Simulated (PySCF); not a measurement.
# SiPH3Cl (SMILES [PH][SiH2]Cl) at UCCSD/pc-0 (max memory mb 1860)

Aim: a geometry optimisation of SiPH3Cl. Input form: a Python script.

The results are computed with PySCF 2.14.0.

## 1. The system as given

SiPH3Cl: 6 atoms, total charge 0, spin state doublet. As SMILES, `[PH][SiH2]Cl`. All atoms were displaced at random from a relaxed shape. The run starts from this shape.

Bond lengths: P1–Si2 2.233 Å, Si2–Cl3 2.013 Å, P1–H4 1.370 Å, Si2–H5 1.418 Å, Si2–H6 1.476 Å. Angles: P1–Si2–Cl3 112.1°, P1–Si2–H5 112.6°, P1–Si2–H6 103.7°, Cl3–Si2–H5 113.5°, Cl3–Si2–H6 106.6°, Si2–P1–H4 94.0°, H5–Si2–H6 107.6°.

## 2. A structure relaxation at UCCSD/pc-0 (max memory mb 1860)

geometry.xyz

```xyz
6

P     -1.353471    -1.126109    -0.146189
Si     0.448147     0.142991     0.214211
Cl    -0.031192     2.080784     0.477566
H     -1.525185    -0.686163    -1.432340
H      1.461016    -0.061026    -0.756453
H      0.966295    -0.343426     1.507812
```

run.py

```python
# [PH][SiH2]Cl
from pyscf import gto, cc
from pyscf.geomopt.geometric_solver import kernel as optimise

system = gto.M(
    atom='geometry.xyz',
    basis='pc-0',
    verbose=4,
    max_memory=1860,
    spin=1,
)

mf = system.UHF()
mf.max_cycle = 100
mf.kernel()
mycc = cc.CCSD(mf, frozen=15)
mycc.kernel()
converged, mol_eq = optimise(mycc, maxsteps=50, convergence_set='TURBOMOLE', coordsys='dlc')
print('converged:', converged)
print(mol_eq.tostring())

mf.reset(mol_eq)
system = mol_eq
mf.kernel()
mycc = cc.CCSD(mf, frozen=15)
mycc.kernel()
etot = mycc.e_tot
print('Final energy', etot)
```

Started as:

```
$ OMP_NUM_THREADS=1 python run.py
```

The program printed:

```text
PySCF version 2.14.0

[INPUT] num. atoms = 6
[INPUT] num. electrons = 49
[INPUT] charge = 0
[INPUT] spin (= nelec alpha-beta = 2S) = 1
[INPUT] symmetry False subgroup None
[INPUT] Mole.unit = angstrom
[INPUT] Symbol           X                Y                Z      unit          X                Y                Z       unit  Magmom
[INPUT]  1 P     -1.353471000000  -1.126109000000  -0.146189000000 AA   -2.557689507541  -2.128037596408  -0.276257172424 Bohr   0.0
[INPUT]  2 Si     0.448147000000   0.142991000000   0.214211000000 AA    0.846875093545   0.270213828278   0.404800122869 Bohr   0.0
[INPUT]  3 Cl    -0.031192000000   2.080784000000   0.477566000000 AA   -0.058944337277   3.932111884377   0.902468946404 Bohr   0.0
[INPUT]  4 H     -1.525185000000  -0.686163000000  -1.432340000000 AA   -2.882181939295  -1.296660146810  -2.706730317260 Bohr   0.0
[INPUT]  5 H      1.461016000000  -0.061026000000  -0.756453000000 AA    2.760920103608  -0.115322426478  -1.429488996106 Bohr   0.0
[INPUT]  6 H      0.966295000000  -0.343426000000   1.507812000000 AA    1.826032905537  -0.648981084055   2.849351727333 Bohr   0.0

nuclear repulsion = 183.944004172352
number of shells = 9
number of NR pGTOs = 87
number of NR cGTOs = 45
basis = pc-0
ecp = {}

******** <class 'pyscf.scf.uhf.UHF'> ********
method = UHF
initial guess = minao
damping factor = 0
level_shift factor = 0
DIIS = <class 'pyscf.scf.diis.CDIIS'>
diis_start_cycle = 1
diis_space = 8
diis_damp = 0
SCF conv_tol = 1e-09
SCF conv_tol_grad = None
SCF max_cycles = 100
direct_scf = True
direct_scf_tol = 1e-13
number electrons alpha = 25  beta = 24
Set gradient conv threshold to 3.16228e-05
init E= -1090.34520739921
[... the frontier-level lines of each cycle are left out ...]

cycle= 1 E= -1090.29294202468  delta_E= 0.0523  |g|= 0.201  |ddm|= 1.79
cycle= 2 E= -1090.32548256104  delta_E= -0.0325  |g|= 0.058  |ddm|= 0.392
cycle= 3 E= -1090.32761283399  delta_E= -0.00213  |g|= 0.0136  |ddm|= 0.0986
cycle= 4 E= -1090.32794263736  delta_E= -0.00033  |g|= 0.00553  |ddm|= 0.0412
cycle= 5 E= -1090.32801800381  delta_E= -7.54e-05  |g|= 0.00259  |ddm|= 0.0213
cycle= 6 E= -1090.3280399372  delta_E= -2.19e-05  |g|= 0.00123  |ddm|= 0.012
cycle= 7 E= -1090.32804664754  delta_E= -6.71e-06  |g|= 0.00045  |ddm|= 0.00826
cycle= 8 E= -1090.32804769363  delta_E= -1.05e-06  |g|= 0.000186  |ddm|= 0.00353
cycle= 9 E= -1090.32804788981  delta_E= -1.96e-07  |g|= 0.000115  |ddm|= 0.00115
cycle= 10 E= -1090.32804800082  delta_E= -1.11e-07  |g|= 5.66e-05  |ddm|= 0.000944
cycle= 11 E= -1090.32804803331  delta_E= -3.25e-08  |g|= 2.1e-05  |ddm|= 0.000635
cycle= 12 E= -1090.32804803655  delta_E= -3.24e-09  |g|= 9.29e-06  |ddm|= 0.000191
cycle= 13 E= -1090.32804803705  delta_E= -5.01e-10  |g|= 3.5e-06  |ddm|= 7.98e-05
Extra cycle  E= -1090.32804803707  delta_E= -2.41e-11  |g|= 2.37e-06  |ddm|= 1.05e-05
converged SCF energy = -1090.32804803707  <S^2> = 0.75587506  2S+1 = 2.0058665

******** <class 'pyscf.cc.uccsd.UCCSD'> ********
CC2 = 0
CCSD nocc = (np.int64(10), np.int64(9)), nmo = (30, 30)
frozen orbitals 15
max_cycle = 50
direct = 0
conv_tol = 1e-07
conv_tol_normt = 1e-06
diis_space = 6
diis_start_cycle = 0
diis_start_energy_diff = 1e+09
Init t2, MP2 energy = -0.119094087244982
Init E_corr(UCCSD) = -0.119094087253121
cycle = 1  E_corr(UCCSD) = -0.13839185245544  dE = -0.0192977652  norm(t1,t2) = 0.0602999
cycle = 2  E_corr(UCCSD) = -0.143954041110836  dE = -0.00556218866  norm(t1,t2) = 0.0210248
cycle = 3  E_corr(UCCSD) = -0.146748671001182  dE = -0.00279462989  norm(t1,t2) = 0.00964404
cycle = 4  E_corr(UCCSD) = -0.146831373483649  dE = -8.27024825e-05  norm(t1,t2) = 0.00269974
cycle = 5  E_corr(UCCSD) = -0.146775032501968  dE = 5.63409817e-05  norm(t1,t2) = 0.00143392
cycle = 6  E_corr(UCCSD) = -0.146796015755504  dE = -2.09832535e-05  norm(t1,t2) = 0.000478795
cycle = 7  E_corr(UCCSD) = -0.146797587550089  dE = -1.57179458e-06  norm(t1,t2) = 0.000172223
cycle = 8  E_corr(UCCSD) = -0.146797842149516  dE = -2.54599427e-07  norm(t1,t2) = 8.31417e-05
cycle = 9  E_corr(UCCSD) = -0.14679756063451  dE = 2.81515005e-07  norm(t1,t2) = 4.88327e-05
cycle = 10  E_corr(UCCSD) = -0.146797263214175  dE = 2.97420335e-07  norm(t1,t2) = 2.76212e-05
cycle = 11  E_corr(UCCSD) = -0.146796938211339  dE = 3.25002836e-07  norm(t1,t2) = 1.63008e-05
cycle = 12  E_corr(UCCSD) = -0.146796773223676  dE = 1.64987663e-07  norm(t1,t2) = 8.85141e-06
cycle = 13  E_corr(UCCSD) = -0.146796802918261  dE = -2.96945845e-08  norm(t1,t2) = 4.23253e-06
cycle = 14  E_corr(UCCSD) = -0.146796851514997  dE = -4.85967363e-08  norm(t1,t2) = 1.83912e-06
cycle = 15  E_corr(UCCSD) = -0.146796860355595  dE = -8.84059836e-09  norm(t1,t2) = 7.92605e-07
UCCSD converged
E(UCCSD) = -1090.474844897431  E_corr = -0.1467968603555955
Create scanner for <class 'pyscf.grad.uccsd.Gradients'>
Set <class 'pyscf.cc.uccsd.UCCSD'> as a scanner
Create scanner for <class 'pyscf.scf.uhf.UHF'>

convergence_set           TURBOMOLE
coordsys                  dlc
maxiter                   50
----------------------------------------------------------
Custom engine selected.
Bonds will be generated from interatomic distances less than 1.20 times sum of covalent radii
12 internal coordinates being used (instead of 18 Cartesians)
Internal coordinate system (atoms numbered from 1):
Distance 1-2
Distance 1-4
Distance 2-3
Distance 2-5
Distance 2-6
Angle 2-1-4
Angle 1-2-3
Angle 1-2-5
Angle 1-2-6
Angle 3-2-5
Angle 3-2-6
Angle 5-2-6
Dihedral 4-1-2-3
Dihedral 4-1-2-5
Dihedral 4-1-2-6
> ===== Optimization Info: ====
> Job type: Energy minimization
> Maximum number of optimization cycles: 50
> Initial / maximum trust radius (Angstrom): 0.100 / 0.300
> Convergence Criteria:
> Will converge when all 5 criteria are reached:
[... 17 lines left out ...]
WARN: Mole.unit (angstrom) is changed to Bohr
[... 28 lines left out ...]
converged SCF energy = -1090.3280480371  <S^2> = 0.75587478  2S+1 = 2.0058662
[... 16 lines left out ...]
UCCSD_Scanner converged
[... 24 lines left out ...]
Step    0 : Gradient = 5.264e-02/8.478e-02 (rms/max) Energy = -1090.4748448850
[... 48 lines left out ...]
converged SCF energy = -1090.34960882106  <S^2> = 0.75838013  2S+1 = 2.0083627
[... 29 lines left out ...]
UCCSD_Scanner converged
[... 76 lines left out ...]
converged SCF energy = -1090.35236571588  <S^2> = 0.76098951  2S+1 = 2.0109595
[... 29 lines left out ...]
UCCSD_Scanner converged
[... 75 lines left out ...]
converged SCF energy = -1090.35235581199  <S^2> = 0.76225213  2S+1 = 2.0122148
[... 31 lines left out ...]
UCCSD_Scanner converged
[... 77 lines left out ...]
converged SCF energy = -1090.35235779099  <S^2> = 0.76251681  2S+1 = 2.0124779
[... 27 lines left out ...]
UCCSD_Scanner converged
[... 73 lines left out ...]
converged SCF energy = -1090.35245321332  <S^2> = 0.76260147  2S+1 = 2.012562
[... 27 lines left out ...]
UCCSD_Scanner converged
[... 73 lines left out ...]
converged SCF energy = -1090.35263748405  <S^2> = 0.76252354  2S+1 = 2.0124846
[... 27 lines left out ...]
UCCSD_Scanner converged
[... 74 lines left out ...]
converged SCF energy = -1090.35284861372  <S^2> = 0.76242547  2S+1 = 2.0123871
[... 31 lines left out ...]
UCCSD_Scanner converged
[... 43 lines left out ...]
converged SCF energy = -1090.35300687231  <S^2> = 0.7628577  2S+1 = 2.0128166
[... 28 lines left out ...]
UCCSD_Scanner converged
[... 74 lines left out ...]
converged SCF energy = -1090.35295542367  <S^2> = 0.76317645  2S+1 = 2.0131333
[... 27 lines left out ...]
UCCSD_Scanner converged
[... 72 lines left out ...]
converged SCF energy = -1090.35292752087  <S^2> = 0.76332358  2S+1 = 2.0132795
[... 24 lines left out ...]
UCCSD_Scanner converged
[... 68 lines left out ...]
converged SCF energy = -1090.35292387675  <S^2> = 0.76335699  2S+1 = 2.0133127
[... 23 lines left out ...]
UCCSD_Scanner converged
[... 66 lines left out ...]
converged SCF energy = -1090.35292770874  <S^2> = 0.76335338  2S+1 = 2.0133091
[... 22 lines left out ...]
UCCSD_Scanner converged
[... 65 lines left out ...]
converged SCF energy = -1090.35293177059  <S^2> = 0.76334678  2S+1 = 2.0133025
[... 22 lines left out ...]
UCCSD_Scanner converged
[... 66 lines left out ...]
converged SCF energy = -1090.3529337816  <S^2> = 0.7633479  2S+1 = 2.0133037
[... 28 lines left out ...]
UCCSD_Scanner converged
[... 72 lines left out ...]
converged SCF energy = -1090.35293319169  <S^2> = 0.76335833  2S+1 = 2.013314
[... 23 lines left out ...]
UCCSD_Scanner converged
[... 66 lines left out ...]
converged SCF energy = -1090.35293183533  <S^2> = 0.76336634  2S+1 = 2.013322
[... 21 lines left out ...]
UCCSD_Scanner converged
[... 39 lines left out ...]
******** <class 'pyscf.scf.hf.UHF_Scanner'> ********
method = UHF_Scanner
initial guess = minao
damping factor = 0
level_shift factor = 0
DIIS = <class 'pyscf.scf.diis.CDIIS'>
diis_start_cycle = 1
diis_space = 8
diis_damp = 0
SCF conv_tol = 1e-09
SCF conv_tol_grad = None
SCF max_cycles = 100
direct_scf = True
direct_scf_tol = 1e-13
number electrons alpha = 25  beta = 24
Set gradient conv threshold to 3.16228e-05
init E= -1090.3529165712
cycle= 1 E= -1090.35293106305  delta_E= -1.45e-05  |g|= 1.24e-05  |ddm|= 6.9e-05
cycle= 2 E= -1090.35293106337  delta_E= -3.22e-10  |g|= 6.26e-06  |ddm|= 2.96e-05
Extra cycle  E= -1090.35293106348  delta_E= -1.11e-10  |g|= 3.86e-06  |ddm|= 1.68e-05
converged SCF energy = -1090.35293106348  <S^2> = 0.76336875  2S+1 = 2.0133244

******** <class 'pyscf.cc.ccsd.UCCSD_Scanner'> ********
CC2 = 0
CCSD nocc = (np.int64(10), np.int64(9)), nmo = (30, 30)
frozen orbitals 15
max_cycle = 50
direct = 0
conv_tol = 1e-07
conv_tol_normt = 1e-06
diis_space = 6
diis_start_cycle = 0
diis_start_energy_diff = 1e+09
Init E_corr(UCCSD_Scanner) = -0.152157350160671
cycle = 1  E_corr(UCCSD_Scanner) = -0.152157965428427  dE = -6.15267756e-07  norm(t1,t2) = 0.000333778
cycle = 2  E_corr(UCCSD_Scanner) = -0.152158135444209  dE = -1.70015782e-07  norm(t1,t2) = 9.56217e-05
cycle = 3  E_corr(UCCSD_Scanner) = -0.152158245582811  dE = -1.10138602e-07  norm(t1,t2) = 3.61127e-05
cycle = 4  E_corr(UCCSD_Scanner) = -0.152158273750081  dE = -2.81672695e-08  norm(t1,t2) = 1.02496e-05
cycle = 5  E_corr(UCCSD_Scanner) = -0.152158283434347  dE = -9.68426667e-09  norm(t1,t2) = 4.20937e-06
cycle = 6  E_corr(UCCSD_Scanner) = -0.152158289235736  dE = -5.80138881e-09  norm(t1,t2) = 1.8215e-06
cycle = 7  E_corr(UCCSD_Scanner) = -0.152158290436561  dE = -1.20082522e-09  norm(t1,t2) = 7.72015e-07
UCCSD_Scanner converged
E(UCCSD_Scanner) = -1090.505089353921  E_corr = -0.1521582904365614
cycle = 1  norm(lambda1,lambda2) = 0.00032539
cycle = 2  norm(lambda1,lambda2) = 9.03384e-05
cycle = 3  norm(lambda1,lambda2) = 3.41519e-05
cycle = 4  norm(lambda1,lambda2) = 9.74588e-06
cycle = 5  norm(lambda1,lambda2) = 4.05515e-06
cycle = 6  norm(lambda1,lambda2) = 1.74575e-06
cycle = 7  norm(lambda1,lambda2) = 7.45562e-07
--------------- UCCSD_Scanner gradients ---------------
         x                y                z
0 P     0.0000002218     0.0000008240     0.0000033412
1 Si    -0.0000023821    -0.0000003799    -0.0000015308
2 Cl     0.0000000789    -0.0000003439    -0.0000001552
3 H     0.0000005003     0.0000002095    -0.0000019361
4 H     0.0000011920     0.0000002101     0.0000002486
5 H     0.0000003892    -0.0000005198     0.0000000322
----------------------------------------------
cycle 19: E = -1090.50508935  dE = -3.04863e-09  norm(grad) = 5.11808e-06
Step   18 : Displace = 5.104e-05/8.752e-05 (rms/max) Trust = 3.000e-01 (=) Grad = 2.089e-06/3.448e-06 (rms/max) E (change) = -1090.5050893539 (-3.049e-09) Quality = 2.968
Hessian Eigenvalues: 1.01519e-04 7.53146e-02 8.90003e-02 ... 2.15298e-01 2.19981e-01 2.40554e-01
Converged! =D

converged: True
P          -1.17750983       -1.45550646       -0.53459232
Si          0.54864841        0.04427410        0.24483325
Cl         -0.07498019        2.18543947        0.21738642
H          -2.01885309       -0.39462202       -1.10341967
H           1.77225864       -0.07253317       -0.61817880
H           0.91604606       -0.30000092        1.65857813

******** <class 'pyscf.scf.uhf.UHF'> ********
method = UHF
initial guess = minao
damping factor = 0
level_shift factor = 0
DIIS = <class 'pyscf.scf.diis.CDIIS'>
diis_start_cycle = 1
diis_space = 8
diis_damp = 0
SCF conv_tol = 1e-09
SCF conv_tol_grad = None
SCF max_cycles = 100
direct_scf = True
direct_scf_tol = 1e-13
number electrons alpha = 25  beta = 24
Set gradient conv threshold to 3.16228e-05
init E= -1090.09021431687
cycle= 1 E= -1090.31941871098  delta_E= -0.229  |g|= 0.0919  |ddm|= 0.491
cycle= 2 E= -1090.33807907037  delta_E= -0.0187  |g|= 0.0485  |ddm|= 0.216
cycle= 3 E= -1090.3468194451  delta_E= -0.00874  |g|= 0.027  |ddm|= 0.171
cycle= 4 E= -1090.3507412558  delta_E= -0.00392  |g|= 0.0146  |ddm|= 0.134
cycle= 5 E= -1090.35222639994  delta_E= -0.00149  |g|= 0.00845  |ddm|= 0.0887
cycle= 6 E= -1090.35284979979  delta_E= -0.000623  |g|= 0.00309  |ddm|= 0.0783
cycle= 7 E= -1090.35292359538  delta_E= -7.38e-05  |g|= 0.00105  |ddm|= 0.0288
cycle= 8 E= -1090.35293001101  delta_E= -6.42e-06  |g|= 0.000436  |ddm|= 0.00759
cycle= 9 E= -1090.35293092504  delta_E= -9.14e-07  |g|= 0.000169  |ddm|= 0.00265
cycle= 10 E= -1090.35293103547  delta_E= -1.1e-07  |g|= 7.35e-05  |ddm|= 0.0009
cycle= 11 E= -1090.35293105549  delta_E= -2e-08  |g|= 3.44e-05  |ddm|= 0.000414
cycle= 12 E= -1090.35293106066  delta_E= -5.17e-09  |g|= 1.95e-05  |ddm|= 0.000195
cycle= 13 E= -1090.35293106304  delta_E= -2.39e-09  |g|= 8.52e-06  |ddm|= 0.000172
cycle= 14 E= -1090.35293106349  delta_E= -4.5e-10  |g|= 3.78e-06  |ddm|= 8.34e-05
Extra cycle  E= -1090.35293106353  delta_E= -3.91e-11  |g|= 2.77e-06  |ddm|= 1.11e-05
converged SCF energy = -1090.35293106353  <S^2> = 0.76336543  2S+1 = 2.0133211

******** <class 'pyscf.cc.uccsd.UCCSD'> ********
CC2 = 0
CCSD nocc = (np.int64(10), np.int64(9)), nmo = (30, 30)
frozen orbitals 15
max_cycle = 50
direct = 0
conv_tol = 1e-07
conv_tol_normt = 1e-06
diis_space = 6
diis_start_cycle = 0
diis_start_energy_diff = 1e+09
Init t2, MP2 energy = -0.121322536476955
Init E_corr(UCCSD) = -0.121322536490039
cycle = 1  E_corr(UCCSD) = -0.141918375078637  dE = -0.0205958386  norm(t1,t2) = 0.0687119
cycle = 2  E_corr(UCCSD) = -0.148375927015814  dE = -0.00645755194  norm(t1,t2) = 0.0260328
cycle = 3  E_corr(UCCSD) = -0.152001367311442  dE = -0.0036254403  norm(t1,t2) = 0.0127776
cycle = 4  E_corr(UCCSD) = -0.152179580291858  dE = -0.00017821298  norm(t1,t2) = 0.00418552
cycle = 5  E_corr(UCCSD) = -0.152108278778837  dE = 7.1301513e-05  norm(t1,t2) = 0.00250918
cycle = 6  E_corr(UCCSD) = -0.152152332595153  dE = -4.40538163e-05  norm(t1,t2) = 0.000925938
cycle = 7  E_corr(UCCSD) = -0.152159881370734  dE = -7.54877558e-06  norm(t1,t2) = 0.00035006
cycle = 8  E_corr(UCCSD) = -0.15216074276265  dE = -8.61391916e-07  norm(t1,t2) = 0.000151412
cycle = 9  E_corr(UCCSD) = -0.152159807145807  dE = 9.35616843e-07  norm(t1,t2) = 7.23264e-05
cycle = 10  E_corr(UCCSD) = -0.152159147718694  dE = 6.59427113e-07  norm(t1,t2) = 2.63563e-05
cycle = 11  E_corr(UCCSD) = -0.152158626699898  dE = 5.21018797e-07  norm(t1,t2) = 1.29483e-05
cycle = 12  E_corr(UCCSD) = -0.152158370867122  dE = 2.55832775e-07  norm(t1,t2) = 6.08193e-06
cycle = 13  E_corr(UCCSD) = -0.1521583175885  dE = 5.3278622e-08  norm(t1,t2) = 2.98438e-06
cycle = 14  E_corr(UCCSD) = -0.152158320860371  dE = -3.27187011e-09  norm(t1,t2) = 1.64651e-06
cycle = 15  E_corr(UCCSD) = -0.152158317655964  dE = 3.20440621e-09  norm(t1,t2) = 9.15461e-07
UCCSD converged
E(UCCSD) = -1090.505089381189  E_corr = -0.1521583176559644
Final energy -1090.5050893811895
```

It took 63 s on 1 thread of Arm Neoverse V2, shared host; peak memory 0.2 GiB.

Steps, from the record of the run:

```csv
step,energy from the first frame kept (eV),largest force (eV/Å)
0,0.0000,4.3595
1,-0.6661,1.6309
2,-0.7912,0.5232
3,-0.8063,0.1300
4,-0.8087,0.0518
5,-0.8114,0.1300
6,-0.8145,0.2089
7,-0.8178,0.2006
8,-0.8208,0.1084
9,-0.8225,0.0370
10,-0.8229,0.0303
11,-0.8230,0.0190
12,-0.8230,0.0064
13,-0.8230,0.0020
14,-0.8230,0.0023
15,-0.8230,0.0025
16,-0.8230,0.0017
17,-0.8230,0.0008
18,-0.8230,0.0002
```

After the run. Bond lengths: P1–Si2 2.416 Å, Si2–Cl3 2.230 Å, P1–H4 1.469 Å, Si2–H5 1.502 Å, Si2–H6 1.501 Å. Angles: P1–Si2–Cl3 113.1°, P1–Si2–H5 110.4°, P1–Si2–H6 109.7°, Cl3–Si2–H5 107.2°, Cl3–Si2–H6 107.5°, Si2–P1–H4 94.9°, H5–Si2–H6 108.9°.

## 3. Summary of results

Level: UCCSD/pc-0 (max memory mb 1860), 15 core orbitals frozen.

| quantity | value |
| --- | --- |
| total energy at the end | -1090.50509 Eh |
| dipole moment (Hartree–Fock density) | 2.20 D |
| HOMO energy (Hartree–Fock orbitals) (highest over α and β) | -10.16 eV |
| LUMO energy (Hartree–Fock orbitals) (lowest over α and β) | 0.25 eV |
| correlation energy (15 core orbitals frozen) | -152.2 mEh |
| ⟨S²⟩ of the reference determinant | 0.763 |
| T1 diagnostic | 0.010 |

**Reading.** At the final geometry: Bond lengths: P1–Si2 2.416 Å, Si2–Cl3 2.230 Å, P1–H4 1.469 Å, Si2–H5 1.502 Å, Si2–H6 1.501 Å. Angles: P1–Si2–Cl3 113.1°, P1–Si2–H5 110.4°, P1–Si2–H6 109.7°, Cl3–Si2–H5 107.2°, Cl3–Si2–H6 107.5°, Si2–P1–H4 94.9°, H5–Si2–H6 108.9°. The optimisation took 18 steps and changed the energy by -0.823 eV.
